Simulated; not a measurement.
Relaxation of C5⁺ with UKS PBE-D4/def2-SVP.

```sh
$ dft run in.yaml --threads 4 --pin off --events-out ev --progress --plain --max-ram 3916MiB
```

```yaml
crystal:
  periodic: [false, false, false]
  atoms:
    - {symbol: C, position_ang: [0.415120, -1.244040, -0.117920]}
    - {symbol: C, position_ang: [0.184160, 1.088330, -0.381940]}
    - {symbol: C, position_ang: [0.939630, 0.016320, 0.015290]}
    - {symbol: C, position_ang: [-0.762600, -0.544370, -0.061520]}
    - {symbol: C, position_ang: [-0.776310, 0.683760, 0.546090]}
basis:
  gaussian: {orbitals: def2-SVP}
total_charge: 1
magnetization: {spin_polarized: true, initial_magnetization: 1}
hamiltonian: {xc: pbe, dispersion: d4}
scf: {omitted_lower_state_checks: [starts]}
output: {orbitals: {seedname: orbitals}}
relax: {f_tol: 0.02, max_steps: 100}
```

It took 17 s on 4 threads of Arm Neoverse V2 on a shared host.

Positions (Å) and forces (eV/Å) at steps 1, 2, 3, 4, 5, 6, 7, 10, 13, 14, 15, 16, 17, 18, 19, 20, 22, 24 of 24:

```xyz
5
step=1 energy=-5152.4572 eV
C     0.415   -1.244   -0.118    0.455   -1.361   -0.118
C     0.184    1.088   -0.382   -0.735    2.344   -0.357
C     0.940    0.016    0.015    0.750   -1.561    0.160
C    -0.763   -0.544   -0.062    0.324   -1.623   -0.463
C    -0.776    0.684    0.546   -0.793    2.202    0.778
5
step=2 energy=-5152.6291 eV
C     0.425   -1.274   -0.120    0.143   -0.418   -0.036
C     0.184    1.122   -0.367   -0.565    0.967   -0.039
C     0.939   -0.001    0.001   -0.333   -1.039    0.100
C    -0.751   -0.559   -0.051    0.877   -0.600   -0.257
C    -0.797    0.712    0.537   -0.122    1.090    0.232
5
step=3 energy=-5152.7490 eV
C     0.437   -1.312   -0.122    0.064   -0.177   -0.020
C     0.173    1.160   -0.351   -0.164   -0.140    0.177
C     0.917   -0.029   -0.010   -1.059   -0.184   -0.016
C    -0.716   -0.570   -0.045    0.954    0.478    0.047
C    -0.812    0.750    0.529    0.205    0.024   -0.188
5
step=4 energy=-5152.7287 eV rejected
C     0.449   -1.346   -0.127    0.334   -1.024   -0.090
C     0.135    1.159   -0.388    0.713    0.269    0.540
C     0.837   -0.049    0.032    0.679    0.784   -0.704
C    -0.643   -0.531   -0.085   -0.963    0.108    0.779
C    -0.778    0.767    0.567   -0.763   -0.138   -0.526
5
step=5 energy=-5152.8234 eV
C     0.448   -1.342   -0.125    0.102   -0.306   -0.031
C     0.164    1.174   -0.348    0.086   -0.110    0.120
C     0.874   -0.044   -0.010   -0.428    0.164   -0.091
C    -0.673   -0.556   -0.045    0.251    0.368    0.144
C    -0.812    0.767    0.528   -0.011   -0.115   -0.142
5
step=6 energy=-5152.8344 eV
C     0.455   -1.364   -0.128   -0.010    0.025    0.001
C     0.163    1.183   -0.340    0.069   -0.063   -0.001
C     0.849   -0.049   -0.016    0.092    0.103   -0.021
C    -0.649   -0.546   -0.039   -0.130    0.025    0.035
C    -0.818    0.776    0.523   -0.020   -0.090   -0.014
5
step=7 energy=-5152.8355 eV
C     0.453   -1.359   -0.127   -0.007    0.016    0.000
C     0.165    1.180   -0.341    0.003   -0.015    0.012
C     0.854   -0.047   -0.016   -0.013    0.000   -0.008
C    -0.655   -0.547   -0.039    0.014    0.010    0.010
C    -0.818    0.773    0.523    0.003   -0.011   -0.015
5
step=10 energy=-5152.8355 eV
C     0.453   -1.359   -0.127   -0.002    0.002   -0.001
C     0.165    1.180   -0.341   -0.005   -0.006    0.004
C     0.854   -0.047   -0.016    0.001    0.000    0.000
C    -0.655   -0.547   -0.039    0.004    0.004    0.001
C    -0.818    0.773    0.523    0.003    0.000   -0.004
5
step=13 energy=-5152.7957 eV rejected
C     0.417   -1.313   -0.266    0.709   -0.686    0.096
C     0.081    1.002   -0.349    2.009    1.105   -0.628
C     0.994   -0.095    0.070    0.358   -0.423   -0.923
C    -0.571   -0.447    0.055   -0.713   -0.080    0.591
C    -0.921    0.853    0.490   -2.363    0.083    0.864
5
step=14 energy=-5152.8411 eV
C     0.436   -1.337   -0.195    0.239   -0.625   -0.089
C     0.124    1.093   -0.345    0.803    0.502   -0.405
C     0.923   -0.071    0.026    0.412   -0.081   -0.287
C    -0.614   -0.498    0.007   -0.160    0.075    0.243
C    -0.870    0.812    0.507   -1.295    0.129    0.538
5
step=15 energy=-5152.8598 eV
C     0.418   -1.319   -0.269    0.566   -0.378    0.147
C     0.086    1.003   -0.342    1.467    0.851   -0.271
C     1.004   -0.101    0.060    0.229   -0.419   -0.821
C    -0.566   -0.443    0.065   -0.613    0.027    0.524
C    -0.943    0.860    0.486   -1.648   -0.081    0.421
5
step=16 energy=-5152.8543 eV rejected
C     0.397   -1.343   -0.214    1.147    1.012   -0.409
C     0.149    1.060   -0.235   -1.960   -0.672    0.288
C     1.063   -0.125   -0.075   -0.712   -1.436    0.546
C    -0.556   -0.418    0.107    0.141   -0.133   -0.091
C    -1.052    0.827    0.418    1.384    1.229   -0.334
5
step=17 energy=-5152.9833 eV
C     0.422   -1.326   -0.262   -0.011   -0.017    0.067
C     0.106    1.016   -0.297    0.047    0.204    0.186
C     1.038   -0.130    0.006    0.178   -0.022   -0.195
C    -0.557   -0.424    0.098   -0.252    0.045    0.173
C    -1.008    0.865    0.455    0.038   -0.211   -0.231
5
step=18 energy=-5152.9929 eV
C     0.420   -1.330   -0.249   -0.026    0.158   -0.019
C     0.115    1.033   -0.277   -0.220   -0.062    0.097
C     1.043   -0.135   -0.018    0.062   -0.110    0.019
C    -0.561   -0.424    0.102    0.034   -0.033    0.033
C    -1.017    0.856    0.442    0.150    0.048   -0.130
5
step=19 energy=-5152.9905 eV rejected
C     0.413   -1.324   -0.260    0.001    0.284    0.069
C     0.108    1.016   -0.264   -0.028    0.112   -0.038
C     1.068   -0.146   -0.023   -0.055   -0.085    0.019
C    -0.550   -0.410    0.120   -0.153   -0.242   -0.013
C    -1.040    0.864    0.427    0.235   -0.069   -0.037
5
step=20 energy=-5152.9947 eV
C     0.418   -1.322   -0.256   -0.069   -0.136   -0.017
C     0.111    1.028   -0.269    0.090    0.018   -0.092
C     1.051   -0.142   -0.021    0.152    0.116    0.035
C    -0.558   -0.424    0.116   -0.071    0.084   -0.012
C    -1.022    0.860    0.429   -0.101   -0.083    0.086
5
step=22 energy=-5152.9958 eV
C     0.416   -1.321   -0.256    0.003   -0.001   -0.001
C     0.110    1.025   -0.272   -0.016   -0.004    0.008
C     1.056   -0.142   -0.018    0.012    0.003    0.000
C    -0.558   -0.421    0.115   -0.017    0.000    0.000
C    -1.024    0.858    0.433    0.018    0.001   -0.008
5
step=24 energy=-5152.9958 eV
C     0.416   -1.321   -0.256    0.002   -0.001   -0.001
C     0.110    1.025   -0.272    0.002   -0.002    0.000
C     1.057   -0.142   -0.018    0.000    0.001    0.000
C    -0.559   -0.421    0.115   -0.002   -0.001    0.000
C    -1.024    0.859    0.432   -0.002    0.003    0.002
```

The charge 1 doublet is spin-contaminated (final ⟨S²⟩ up to 0.98, 0.75 for a pure state). Another isomer (doublet) lies 1.49 eV lower at PBE0-D4/def2-TZVP; other spin states weren't run for this one.
